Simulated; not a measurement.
**SiH₄S (triplet): inputs that go wrong at distance Si1–H5 along a hydrogen transfer = 2.074 Å**

1 input is run for SiH₄S (triplet) as typed; the log has to tell whether the result can be used and what must change.

Method: the settings change from run to run; program: unnamed code, Gaussian basis.

### 1 The geometry

The geometry derives from fragments relaxed apart (PBE0/def2-TZVP) and kept rigid, so it is no stationary point. A hydrogen atom is moved between rigid fragments.

6 atoms, charge 0, spin multiplicity 3.

Atoms are counted from 1 here; the program's logs count them from 0.

Bond lengths: Si1–H2 1.485 Å, Si1–H3 1.485 Å, Si1–H4 1.485 Å, H5–S6 1.616 Å. Angles: H2–Si1–H3 109.5°, H2–Si1–H4 109.5°, H3–Si1–H4 109.5°.

### 2 Try 1

Contents of in.yaml:

```yaml
crystal:
  periodic: [false, false, false]
  atoms:
    - {symbol: Si, position_ang: [-1.852754, 0.000000, 0.000000]}
    - {symbol: H, position_ang: [-2.347625, 1.399708, 0.000001]}
    - {symbol: H, position_ang: [-2.347625, -0.699854, 1.212183]}
    - {symbol: H, position_ang: [-2.347625, -0.699854, -1.212182]}
    - {symbol: H, position_ang: [0.221246, 0.000000, 0.000000]}
    - {symbol: S, position_ang: [1.837246, 0.000000, 0.000000]}
basis:
  gaussian: {orbitals: STO-3G}
correlation: {method: fic_mrcisd_q, electrons: valence, active_space: {window: {electrons: 4, orbitals: 4}}}
magnetization: {spin_polarized: true, initial_magnetization: 2}
```

The run is started by

```
dft run in.yaml --threads 1 --pin off --events-out ev --progress --plain --max-ram 2393MiB
```

Log:

```text
Error: invalid value for `correlation.active_space`: it starts from restricted Hartree–Fock orbitals; set hamiltonian.xc: hf without magnetization.spin_polarized
```

It took 0.03 s on 1 thread of Arm Neoverse V2, shared host.

Diagnosis: The run was refused. An active space is asked on unrestricted orbitals. Cure: drop spin_polarized: true.

### 3 Summary

| try | level | ended | cause | time |
| --- | --- | --- | --- | --- |
| 1 | MRCISD+Q(4,4)/STO-3G | refused | an active space is asked on unrestricted orbitals | 0.03 s |

1 refused.
